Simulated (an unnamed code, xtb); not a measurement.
Pulling on the N1–H2 bond in NH3 (SMILES N) (multiplicity 1 held, fragments rigid). Energies count from the point at 1.014 Å.
Geometry at that point (charge 0, multiplicity 1):
```xyz
4

N      0.00036    -0.00091     0.11165
H     -0.58557    -0.73738    -0.26462
H     -0.34891     0.87822    -0.25226
H      0.93195    -0.13449    -0.26464
```

Restricted levels (R-, RO-) in cc, def2 and unpolarised 6-31G sets keep to the state of the molecule at rest. Unrestricted levels (U-) break spin symmetry where that is lower. Active spaces are followed from a long bond inwards. Curves can end on different states.

Correlated levels freeze the cores.

The values were computed with the unnamed code (Gaussian orbitals); xtb for the GFN methods.  The GFN methods have no spin term and hold the electronic entropy of 300 K.

```
level                                energy at R = 3.243 Å (eV)
-----------------------------------  --------------------------
GFN2-xTB                                                  5.865
R-HF/cc-pVDZ                                              8.888
U-MP2/cc-pVDZ                                             4.699
R-CCSD/cc-pVDZ                                            5.164
U-CCSD/cc-pVDZ                                            4.617
CASSCF(2,2)/cc-pVDZ                                         [?]
SC-NEVPT2 on CASSCF(2,2)/cc-pVDZ                          4.668
FIC-MRCISD on CASSCF(2,2)/cc-pVDZ                         4.585
FIC-MRCISD+Q on CASSCF(2,2)/cc-pVDZ                       4.620
```

At this distance R-CCSD ends too high (5.164 eV, against 4.617 eV from U-CCSD and 4.620 eV from FIC-MRCISD+Q): this is a failure of coupled cluster on a closed-shell reference as the bond breaks, not the bond's true energy.

**Question.** Some entries are withheld; supply them.

**Answer.** 
- CASSCF(2,2)/cc-pVDZ, energy at R = 3.243 Å (eV): 4.109

Doubts at one or more of the structures used: a restricted determinant that unrestricted orbitals would lower (R-HF/cc-pVDZ, R-CCSD/cc-pVDZ); a spin-contaminated determinant (U-MP2/cc-pVDZ, U-CCSD/cc-pVDZ); other coupled-cluster roots lie near (R-CCSD/cc-pVDZ); T1 above 0.05 (R-CCSD/cc-pVDZ).

The unnamed code is a quantum-chemistry and plane-wave program.
